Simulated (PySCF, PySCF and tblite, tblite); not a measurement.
**C4H6: telling isomers apart by computed NMR**

Can the signals of one isomer of C4H6 be assigned among several candidates?

Programs: PySCF 2.14.0 with density-fitted response routines of our own, and tblite 0.8.0. All values are computed, except where a source is named. Atoms count from 0 throughout.

### 1 The starting structure

10 atoms, charge 0, multiplicity 1; geometry from: MMFF94s geometry. This is the first candidate.

Bonds of the start (Å): C0–C1 1.31, C0–H4 1.08, C0–H5 1.09, C1–C2 1.29, C2–C3 1.51, C2–H6 1.08, C3–H7 1.09, C3–H8 1.09, C3–H9 1.08.

### 2 GFN2-xTB relaxation, isomer A, conformer 1

The job: settings as JSON, then the geometry in Å.

```
{"job": {"xc": "GFN2-xTB", "basis": "xTB", "kind": "relax"}, "charge": 0, "multiplicity": 1}
C      1.262300    -1.678500    -0.138800
C      0.414800    -0.745000     0.212600
C     -0.407300     0.174800     0.587500
C     -0.823200     1.347500    -0.268400
H      2.313500    -1.571300     0.063600
H      0.898400    -2.570000    -0.643700
H     -0.859700     0.118200     1.569800
H     -1.898500     1.330200    -0.416000
H     -0.557300     2.273200     0.244100
H     -0.334200     1.325600    -1.233100
```

The run is started by

```bash
> OMP_NUM_THREADS=1 python ens_run.py task.json out
```

This one command runs the whole study; its stages follow in the order run.

Log:

```text
step      E/eV     max force
  0    -314.08693    1.274
  1    -314.07868    2.381
  2    -314.10116    0.218
  3    -314.10255    0.142
  4    -314.10459    0.087
  5    -314.10497    0.078
  6    -314.10547    0.043
  7    -314.10560    0.040
  8    -314.10569    0.022
  9    -314.10569    0.022
 10    -314.10572    0.015
 11    -314.10576    0.015
 12    -314.10578    0.025
 13    -314.10580    0.016
 14    -314.10581    0.015
 15    -314.10584    0.021
 16    -314.10587    0.027
 17    -314.10592    0.024
 18    -314.10595    0.015
 19    -314.10598    0.014
 20    -314.10600    0.016
 21    -314.10602    0.017
 22    -314.10604    0.013
 23    -314.10606    0.011
 24    -314.10607    0.009
 25    -314.10607    0.006
 26    -314.10608    0.005
 27    -314.10608    0.006
 28    -314.10608    0.005
 29    -314.10608    0.004
 30    -314.10608    0.003
```

The energy fell by 0.019 eV, and the atoms moved 0.02 Å (root mean square).

### 3 Shieldings, isomer A, conformer 1: B97-2/pcSseg-1 in chloroform

The job: settings as JSON, then the geometry in Å.

```
{"job": {"xc": "B97-2", "basis": "pcSseg-1", "solvent": "chloroform", "kind": "nmr", "pop": true}, "charge": 0, "multiplicity": 1}
C      1.248794    -1.665438    -0.143759
C      0.415262    -0.748443     0.230401
C     -0.418620     0.175304     0.594064
C     -0.818701     1.340752    -0.260816
H      2.308716    -1.579580     0.038307
H      0.920450    -2.561514    -0.646940
H     -0.873511     0.131359     1.576223
H     -1.896641     1.334481    -0.421383
H     -0.558814     2.275261     0.236221
H     -0.318052     1.302472    -1.224845
```

Log:

```text
coarse grid: 8064 points
cycle   1  E = -155.8514356279  dE =  3.683e-01  |g| = 3.109e-01  |ddm| = 2.937e+00
cycle   2  E = -155.8559797878  dE = -4.544e-03  |g| = 2.943e-01  |ddm| = 5.247e-01
cycle   3  E = -155.8795022556  dE = -2.352e-02  |g| = 1.852e-02  |ddm| = 2.589e-01
cycle   4  E = -155.8795345396  dE = -3.228e-05  |g| = 1.404e-02  |ddm| = 2.429e-02
cycle   5  E = -155.8795826215  dE = -4.808e-05  |g| = 3.884e-03  |ddm| = 1.217e-02
cycle   6  E = -155.8795863416  dE = -3.720e-06  |g| = 1.020e-03  |ddm| = 3.227e-03
final grid: 77064 points
cycle   7  E = -155.8994844062  dE = -2.741e-05  |g| = 2.090e-03  |ddm| = 2.808e-02
cycle   8  E = -155.8994839228  dE =  4.834e-07  |g| = 2.508e-03  |ddm| = 3.267e-03
cycle   9  E = -155.8994854375  dE = -1.515e-06  |g| = 3.360e-04  |ddm| = 1.828e-03
cycle  10  E = -155.8994854605  dE = -2.301e-08  |g| = 1.777e-04  |ddm| = 3.714e-04
cycle  11  E = -155.8994854688  dE = -8.292e-09  |g| = 7.726e-06  |ddm| = 1.308e-04
cycle  12  E = -155.8994854688  dE = -9.209e-12  |g| = 5.370e-06  |ddm| = 1.025e-05
converged SCF energy = -155.8994854688

GIAO shielding tensors (ppm)
atom      isotropic    diamagn.    paramagn.     s11        s22        s33       span
  0 C      110.469     260.780    -150.310     27.413    133.151    170.844    143.430
  1 C      -29.566     264.533    -294.099    -65.982    -37.582     14.865     80.846
  2 C       96.167     258.657    -162.490     11.232    113.808    163.462    152.229
  3 C      168.199     248.266     -80.066    160.569    161.322    182.708     22.139
  4 H       26.860      29.992      -3.131     24.824     25.546     30.210      5.386
  5 H       26.859      29.992      -3.132     24.822     25.547     30.209      5.386
  6 H       26.369      30.658      -4.289     23.544     27.306     28.257      4.713
  7 H       29.868      29.201       0.667     25.881     27.719     36.003     10.122
  8 H       29.863      29.202       0.661     25.872     27.719     35.997     10.125
  9 H       30.086      30.784      -0.697     26.562     28.941     34.755      8.193
```

Run time: 6.7 s. Hardware: 1 thread of AMD EPYC 7R43, shared host.

Key values: HOMO -7.01 eV, LUMO 0.40 eV; dipole 0.56 D.

### 4 Single-point energy, isomer A, conformer 1: PBE0/def2-SVP in chloroform

Changed since step 3:

```diff
@@ -1,2 +1,2 @@
-{"job": {"xc": "B97-2", "basis": "pcSseg-1", "solvent": "chloroform", "kind": "nmr", "pop": true}, "charge": 0, "multiplicity": 1}
+{"job": {"xc": "PBE0", "basis": "def2-SVP", "solvent": "chloroform", "kind": "sp"}, "charge": 0, "multiplicity": 1}
 C      1.248794    -1.665438    -0.143759
```

Log:

```text
coarse grid: 8064 points
cycle   1  E = -155.6152784235  dE =  3.585e-01  |g| = 2.810e-01  |ddm| = 3.294e+00
cycle   2  E = -155.6215829129  dE = -6.304e-03  |g| = 2.480e-01  |ddm| = 5.488e-01
cycle   3  E = -155.6387383880  dE = -1.716e-02  |g| = 1.658e-02  |ddm| = 2.608e-01
cycle   4  E = -155.6387711443  dE = -3.276e-05  |g| = 1.188e-02  |ddm| = 2.631e-02
cycle   5  E = -155.6388068031  dE = -3.566e-05  |g| = 3.175e-03  |ddm| = 1.261e-02
cycle   6  E = -155.6388093701  dE = -2.567e-06  |g| = 8.910e-04  |ddm| = 3.505e-03
final grid: 77064 points
cycle   7  E = -155.6639578380  dE = -1.603e-05  |g| = 5.577e-03  |ddm| = 1.870e-02
cycle   8  E = -155.6639587819  dE = -9.439e-07  |g| = 5.373e-03  |ddm| = 1.055e-02
cycle   9  E = -155.6639665283  dE = -7.746e-06  |g| = 2.957e-04  |ddm| = 5.048e-03
cycle  10  E = -155.6639665496  dE = -2.131e-08  |g| = 6.569e-05  |ddm| = 3.351e-04
cycle  11  E = -155.6639665505  dE = -9.321e-10  |g| = 2.548e-05  |ddm| = 7.475e-05
converged SCF energy = -155.6639665505
```

Run time: 2.2 s. Hardware: 1 thread of AMD EPYC 7R43, shared host.

Key values: HOMO -7.18 eV, LUMO 0.62 eV; dipole 0.54 D.

### 5 Couplings, isomer A, conformer 1: B3LYP/pcJ-1

Changed since step 4:

```diff
@@ -1,2 +1,2 @@
-{"job": {"xc": "PBE0", "basis": "def2-SVP", "solvent": "chloroform", "kind": "sp"}, "charge": 0, "multiplicity": 1}
+{"job": {"xc": "B3LYP", "basis": "pcJ-1", "kind": "j"}, "charge": 0, "multiplicity": 1}
 C      1.248794    -1.665438    -0.143759
```

Log:

```text
coarse grid: 8064 points
cycle   1  E = -155.9170192068  dE =  3.435e-01  |g| = 3.719e-01  |ddm| = 2.621e+00
cycle   2  E = -155.9146541632  dE =  2.365e-03  |g| = 3.867e-01  |ddm| = 6.419e-01
cycle   3  E = -155.9546215165  dE = -3.997e-02  |g| = 2.917e-02  |ddm| = 3.531e-01
cycle   4  E = -155.9545970305  dE =  2.449e-05  |g| = 2.991e-02  |ddm| = 3.972e-02
cycle   5  E = -155.9548212341  dE = -2.242e-04  |g| = 5.227e-03  |ddm| = 2.286e-02
cycle   6  E = -155.9548275726  dE = -6.339e-06  |g| = 1.477e-03  |ddm| = 4.451e-03
final grid: 77064 points
cycle   7  E = -155.9899279770  dE = -7.306e-05  |g| = 5.461e-03  |ddm| = 1.676e-02
cycle   8  E = -155.9899259406  dE =  2.036e-06  |g| = 6.156e-03  |ddm| = 7.995e-03
cycle   9  E = -155.9899351774  dE = -9.237e-06  |g| = 5.931e-04  |ddm| = 4.329e-03
cycle  10  E = -155.9899351858  dE = -8.356e-09  |g| = 5.548e-04  |ddm| = 8.288e-04
cycle  11  E = -155.9899352662  dE = -8.047e-08  |g| = 7.037e-05  |ddm| = 4.327e-04
cycle  12  E = -155.9899352675  dE = -1.251e-09  |g| = 1.055e-05  |ddm| = 6.007e-05
cycle  13  E = -155.9899352675  dE = -2.512e-11  |g| = 2.253e-06  |ddm| = 1.089e-05
converged SCF energy = -155.9899352675

Indirect spin-spin couplings (Hz)
  i      j    bonds     total        FC       PSO       DSO        SD
  0 C    1 C    1    112.359   120.153    -7.926     0.132         -
  0 C    2 C    2      9.523    10.167    -0.484    -0.160         -
  0 C    3 C    3      4.038     3.940     0.171    -0.073         -
  0 C    4 H    1    173.496   172.129     0.815     0.552         -
  0 C    5 H    1    173.475   172.108     0.815     0.553         -
  0 C    6 H    3      7.180     7.186     0.475    -0.482         -
  0 C    7 H    4     -2.329    -2.332     0.323    -0.320         -
  0 C    8 H    4     -2.355    -2.357     0.322    -0.319         -
  0 C    9 H    4     -0.214    -0.217     0.098    -0.096         -
  1 C    2 C    1    114.079   121.790    -7.881     0.171         -
  1 C    3 C    2     -0.174    -0.065    -0.062    -0.047         -
  1 C    4 H    2     -3.810    -2.182    -1.066    -0.562         -
  1 C    5 H    2     -3.830    -2.202    -1.067    -0.561         -
  1 C    6 H    2     -1.270     0.275    -1.064    -0.482         -
  1 C    7 H    3      6.542     6.638     0.290    -0.386         -
  1 C    8 H    3      6.498     6.595     0.287    -0.384         -
  1 C    9 H    3      6.452     6.665    -0.277     0.064         -
  2 C    3 C    1     45.470    46.108    -0.807     0.168         -
  2 C    4 H    3      8.235     8.237     0.455    -0.457         -
  2 C    5 H    3      8.223     8.226     0.455    -0.457         -
  2 C    6 H    1    167.665   166.180     0.698     0.787         -
  2 C    7 H    2     -7.553    -7.572     0.221    -0.203         -
  2 C    8 H    2     -7.585    -7.605     0.222    -0.202         -
  2 C    9 H    2     -5.091    -4.895     0.038    -0.235         -
  3 C    4 H    4     -4.467    -4.458     0.239    -0.248         -
  3 C    5 H    4     -4.469    -4.460     0.239    -0.248         -
  3 C    6 H    2     -0.727    -0.669     0.305    -0.364         -
  3 C    7 H    1    134.386   132.610     1.221     0.555         -
  3 C    8 H    1    134.395   132.619     1.221     0.555         -
  3 C    9 H    1    135.716   134.080     1.063     0.574         -
  4 H    5 H    2    -14.272   -14.571     4.012    -3.713         -
  4 H    6 H    4     -8.333    -8.177     1.340    -1.496         -
  4 H    7 H    5      6.119     6.236     1.160    -1.277         -
  4 H    8 H    5      6.850     6.953     0.714    -0.817         -
  4 H    9 H    5      0.254     0.346     0.418    -0.510         -
  5 H    6 H    4     -8.335    -8.179     1.339    -1.495         -
  5 H    7 H    5      6.799     6.903     0.717    -0.821         -
  5 H    8 H    5      6.178     6.296     1.159    -1.277         -
  5 H    9 H    5      0.251     0.343     0.417    -0.509         -
  6 H    7 H    3      5.040     5.129     0.776    -0.865         -
  6 H    8 H    3      5.010     5.100     0.782    -0.871         -
  6 H    9 H    3     13.852    13.944     2.970    -3.061         -
  7 H    8 H    2    -17.507   -17.603     2.952    -2.856         -
  7 H    9 H    2    -13.549   -13.603     2.938    -2.884         -
  8 H    9 H    2    -13.560   -13.614     2.938    -2.885         -
```

Wall time 9.7 s (1 thread of AMD EPYC 7R43, shared host).

In short: HOMO -7.01 eV, LUMO 0.22 eV; dipole 0.42 D.

### 6 The ensemble, isomer A: properties at B97-2/pcSseg-1 in chloroform

The job: settings as JSON, then the geometry in Å.

```
{"job": {"study": "conf", "smiles": "C=C=CC", "search": {"seed": 5357, "n_embed": 45, "ff_keep": 10, "window": 2.5, "nmax": 6, "temps": [250, 298.15, 350], "t_ref": 298.15, "order": 0.0005}, "level": {"nmr": {"xc": "B97-2", "basis": "pcSseg-1", "solvent": "chloroform"}, "sp": {"xc": "PBE0", "basis": "def2-SVP", "solvent": "chloroform"}, "j": {"xc": "B3LYP", "basis": "pcJ-1"}}, "kind": "conf"}, "charge": 0, "multiplicity": 1}
C      1.248794    -1.665438    -0.143759
C      0.415262    -0.748443     0.230401
C     -0.418620     0.175304     0.594064
C     -0.818701     1.340752    -0.260816
H      2.308716    -1.579580     0.038307
H      0.920450    -2.561514    -0.646940
H     -0.873511     0.131359     1.576223
H     -1.896641     1.334481    -0.421383
H     -0.558814     2.275261     0.236221
H     -0.318052     1.302472    -1.224845
```

Log:

```text
conformer  sym    E(xTB)   E(DFT)   G(298.15 K)  weight  dipole/D
    1     Cs      0.000    0.000    0.000   1.0000    0.544

mean shielding (ppm) by class
class atoms           250 K   298.15 K      350 K
  0 C  0            110.469    110.469    110.469
  1 C  1            -29.566    -29.566    -29.566
  2 C  2             96.167     96.167     96.167
  3 C  3              168.2      168.2      168.2
  4 H  4,5            26.86      26.86      26.86
  5 H  6             26.369     26.369     26.369
  6 H  7,8,9         29.939     29.939     29.939
```

The search (ETKDG and KDG, MMFF94s, GFN2-xTB) embedded 45 structures, kept 1 distinct ones after the force field and 1 after xTB; 1 was carried on (window 2.5 kcal/mol at the search's own energies). Energies: PBE0/def2-SVP in chloroform with D3(BJ).

Conformer by conformer (298 K):

```
no.  group  mirror pair  ΔE xTB  ΔE DFT    ΔG  weight (%)  μ (D)      A, B, C (GHz)
  1     Cs           no    0.00    0.00  0.00       100.0   0.54  34.57, 4.27, 3.99
```

Energies in kcal/mol. ΔG holds xTB vibrations and rotation, symmetry numbers and mirror pairs.

Shifts against references run at the same level (13C TMS 186.8, 1H TMS 31.80 ppm of shielding), by class of atoms, at 298 K:

```
     atoms                                              environment  average
        C1                              central carbon of an allene    216.4
        C2                terminal carbon of a cumulated C=C=C unit     90.7
        C0                terminal carbon of a cumulated C=C=C unit     76.4
        C3                                    allylic methyl carbon     18.6
        H6  hydrogen on a terminal carbon of a cumulated C=C=C unit     5.43
    H4, H5  hydrogen on a terminal carbon of a cumulated C=C=C unit     4.94
H7, H8, H9                     hydrogen on an allylic methyl carbon     1.86
```

Couplings (Hz, B3LYP/pcJ-1; one pair named for each class), from conformers that hold 100 % of the weight:

```
 pair  bonds  average
C0–H4      1    173.5
C2–H6      1    167.7
C3–H7      1    134.8
C1–C2      1    114.1
C0–C1      1    112.4
C2–C3      1     45.5
H7–H8      2    -14.9
H4–H5      2    -14.3
C2–H7      2     -6.7
C1–H4      2     -3.8
C1–H6      2     -1.3
C3–H6      2     -0.7
C2–H4      3      8.2
H6–H7      3      8.0
C0–H6      3      7.2
C1–H7      3      6.5
H4–H6      4     -8.3
C3–H4      4     -4.5
C0–H7      4     -1.6
```

Effective distances for nuclear Overhauser effects, ⟨r⁻⁶⟩^(−1/6) over all pairs of two classes (Å): H6···H7 2.66; H4···H6 3.93.

### 7 GFN2-xTB relaxation, isomer B, conformer 1

The job: settings as JSON, then the geometry in Å.

```
{"job": {"xc": "GFN2-xTB", "basis": "xTB", "kind": "relax"}, "charge": 0, "multiplicity": 1}
C     -1.421600     0.110300    -0.060100
C     -0.001200     0.168500     0.048900
C      1.154800     0.710300     0.342500
C      1.166900    -0.632400    -0.163700
H     -1.845600    -0.685200     0.573200
H     -1.886900     1.058000     0.253100
H     -1.728800    -0.072200    -1.098200
H      1.707500     1.554500     0.688100
H      1.376400    -1.422700     0.563500
H      1.487400    -0.784500    -1.169800
```

Log:

```text
step      E/eV     max force
  0    -313.27427    3.571
  1    -313.44579    1.172
  2    -313.47343    1.562
  3    -313.50279    0.430
  4    -313.51315    0.381
  5    -313.52544    0.247
  6    -313.52830    0.194
  7    -313.53017    0.094
  8    -313.53105    0.105
  9    -313.53190    0.077
 10    -313.53245    0.068
 11    -313.53291    0.075
 12    -313.53327    0.058
 13    -313.53361    0.068
 14    -313.53399    0.082
 15    -313.53443    0.084
 16    -313.53489    0.067
 17    -313.53524    0.047
 18    -313.53546    0.044
 19    -313.53559    0.038
 20    -313.53559    0.038
 21    -313.53563    0.027
 22    -313.53567    0.045
 23    -313.53570    0.020
 24    -313.53571    0.014
 25    -313.53574    0.008
 26    -313.53574    0.008
 27    -313.53575    0.006
 28    -313.53575    0.005
 29    -313.53575    0.005
 30    -313.53576    0.004
 31    -313.53576    0.003
```

Relaxing gained 0.261 eV and moved the atoms by 0.06 Å on average (rms).

### 8 Shieldings, isomer B, conformer 1: B97-2/pcSseg-1 in chloroform

The job: settings as JSON, then the geometry in Å.

```
{"job": {"xc": "B97-2", "basis": "pcSseg-1", "solvent": "chloroform", "kind": "nmr", "pop": false}, "charge": 0, "multiplicity": 1}
C     -1.472337     0.139659    -0.053042
C     -0.011888     0.167783     0.058304
C      1.115274     0.743960     0.347745
C      1.217033    -0.666586    -0.163104
H     -1.875899    -0.662532     0.565875
H     -1.904358     1.087530     0.263480
H     -1.761809    -0.059214    -1.085564
H      1.677815     1.575522     0.691973
H      1.453779    -1.472486     0.524990
H      1.571273    -0.848982    -1.173185
```

Log:

```text
coarse grid: 8064 points
cycle   1  E = -155.8261450599  dE =  5.114e-01  |g| = 3.137e-01  |ddm| = 2.793e+00
cycle   2  E = -155.8278471341  dE = -1.702e-03  |g| = 3.154e-01  |ddm| = 6.444e-01
cycle   3  E = -155.8541199680  dE = -2.627e-02  |g| = 1.976e-02  |ddm| = 3.485e-01
cycle   4  E = -155.8541745665  dE = -5.460e-05  |g| = 1.191e-02  |ddm| = 2.737e-02
cycle   5  E = -155.8542075225  dE = -3.296e-05  |g| = 3.010e-03  |ddm| = 1.253e-02
cycle   6  E = -155.8542093456  dE = -1.823e-06  |g| = 1.367e-03  |ddm| = 3.116e-03
final grid: 77064 points
cycle   7  E = -155.8730718824  dE = -3.185e-05  |g| = 2.700e-03  |ddm| = 2.540e-02
cycle   8  E = -155.8730681034  dE =  3.779e-06  |g| = 4.744e-03  |ddm| = 6.044e-03
cycle   9  E = -155.8730737580  dE = -5.655e-06  |g| = 2.582e-04  |ddm| = 3.848e-03
cycle  10  E = -155.8730737687  dE = -1.076e-08  |g| = 1.382e-04  |ddm| = 3.535e-04
cycle  11  E = -155.8730737735  dE = -4.765e-09  |g| = 1.940e-05  |ddm| = 1.438e-04
cycle  12  E = -155.8730737736  dE = -8.095e-11  |g| = 7.677e-06  |ddm| = 2.265e-05
converged SCF energy = -155.8730737736

GIAO shielding tensors (ppm)
atom      isotropic    diamagn.    paramagn.     s11        s22        s33       span
  0 C      171.031     247.218     -76.187    155.227    172.516    185.350     30.124
  1 C       61.742     258.530    -196.788    -83.079     90.331    177.973    261.052
  2 C       82.977     254.337    -171.360    -51.478    120.045    180.363    231.841
  3 C      178.313     248.172     -69.858    142.570    148.468    243.902    101.333
  4 H       29.436      28.325       1.112     25.552     27.042     35.715     10.163
  5 H       29.199      28.116       1.082     24.710     27.847     35.039     10.329
  6 H       29.435      28.320       1.116     25.550     27.045     35.711     10.161
  7 H       25.128      33.059      -7.930     21.413     25.262     28.710      7.298
  8 H       30.980      30.653       0.327     25.536     27.803     39.601     14.065
  9 H       30.980      30.651       0.329     25.536     27.803     39.601     14.065
```

Run time: 6.2 s. Hardware: 1 thread of AMD EPYC 7R43, shared host.

Key values: HOMO -6.61 eV, LUMO 0.50 eV; dipole 1.10 D.

(Continued in part 2 of 4.)
